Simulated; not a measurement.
## Volume per atom (Å³) in related cells

A. Cu (fcc, Fm-3m)
B. Al (fcc, Fm-3m)
C. Si (diamond, Fd-3m)

Plane-wave PAW calculations with the program, its PAW set soft_1. Each column's cells are at rest at that level; cells on a host keep its relaxed lattice. No structure search was made; lower ones may exist.

| cell | PBE |
|---|---|
| A | 11.95 |
| B | 16.49 |
| C | 20.46 |

With PBE the value is lowest for A and highest for C.
